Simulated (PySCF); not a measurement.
## The first ionisation energy along the alkaline earths

Calculated with PySCF 2.14 from differences of total energies of unrestricted determinants, without spin-orbit coupling. Values in eV. The last column holds reference values (NIST; (s) semi-empirical, (t) theoretical, else measured). Unmarked ones compare directly (S terms, centres of terms, or small fine structure); those marked * lie between the lowest fine-structure levels and include a spin-orbit shift.

```json
{"element": "Be (aug-cc-pCVTZ-DK with one added diffuse shell each of s, p, d, f type, spin-free X2C)", "configurations": "[He] 2s2 → [He] 2s1", "SCS-MP2 (valence)": "8.983", "CCSD(T) (valence)": "9.290", "CCSDT (valence)": "9.290", "MP2 (valence and next inner shell)": "8.857", "SCS-MP2 (valence and next inner shell)": "9.009", "r2SCAN": "8.793", "reference": "9.323"}
{"element": "Mg (aug-cc-pCVTZ-DK with one added diffuse shell each of s, p, d, f type, spin-free X2C)", "configurations": "[Ne] 3s2 → [Ne] 3s1", "SCS-MP2 (valence)": "7.394", "CCSD(T) (valence)": "7.535", "CCSDT (valence)": "7.535", "MP2 (valence and next inner shell)": "7.382", "SCS-MP2 (valence and next inner shell)": "7.485", "r2SCAN": "7.382", "reference": "7.646"}
{"element": "Ca (aug-cc-pwCVTZ-X2C with one added diffuse shell each of s, p, d, f type, spin-free X2C)", "configurations": "[Ar] 4s2 → [Ar] 4s1", "SCS-MP2 (valence)": "5.803", "CCSD(T) (valence)": "5.918", "CCSDT (valence)": "5.918", "MP2 (valence and next inner shell)": "5.969", "SCS-MP2 (valence and next inner shell)": "6.022", "r2SCAN": "5.827", "reference": "6.113"}
{"element": "Sr (aug-cc-pwCVTZ-X2C with one added diffuse shell each of s, p, d, f type, spin-free X2C)", "configurations": "[Kr] 5s2 → [Kr] 5s1", "SCS-MP2 (valence)": "5.362", "CCSD(T) (valence)": "5.451", "CCSDT (valence)": "5.451", "MP2 (valence and next inner shell)": "5.577", "SCS-MP2 (valence and next inner shell)": "5.614", "r2SCAN": "5.426", "reference": "5.695"}
{"element": "Ba (aug-cc-pwCVTZ-X2C with one added diffuse shell each of s, p, d, f type, spin-free X2C)", "configurations": "[Xe] 6s2 → [Xe] 6s1", "SCS-MP2 (valence)": "4.844", "CCSD(T) (valence)": "n/a", "CCSDT (valence)": "n/a", "MP2 (valence and next inner shell)": "5.088", "SCS-MP2 (valence and next inner shell)": "5.113", "r2SCAN": "4.925", "reference": "5.212"}
{"element": "Ra (aug-cc-pwCVTZ-X2C with one added diffuse shell each of s, p, d, f type, spin-free X2C)", "configurations": "[Rn] 7s2 → [Rn] 7s1", "SCS-MP2 (valence)": "4.850", "CCSD(T) (valence)": "4.905", "CCSDT (valence)": "4.905", "MP2 (valence and next inner shell)": "n/a", "SCS-MP2 (valence and next inner shell)": "n/a", "r2SCAN": "n/a", "reference": "5.278"}
```

```tsv
method	elements	mean error (eV)	mean absolute error (eV)	largest error (eV)
SCS-MP2 (valence)	6	-0.338	0.338	-0.428
CCSD(T) (valence)	5	-0.191	0.191	-0.374
CCSDT (valence)	5	-0.191	0.191	-0.374
MP2 (valence and next inner shell)	5	-0.223	0.223	-0.466
SCS-MP2 (valence and next inner shell)	5	-0.149	0.149	-0.314
r2SCAN	5	-0.327	0.327	-0.530
```

Errors include the incompleteness of the basis and the frozen core.

"Valence" correlates the outer s and p shells and, in groups 3 to 12 and the f block, the outer d or f shell, open or full, or the next shell where the ion has no valence electron left; the wider scheme adds the next inner shell.
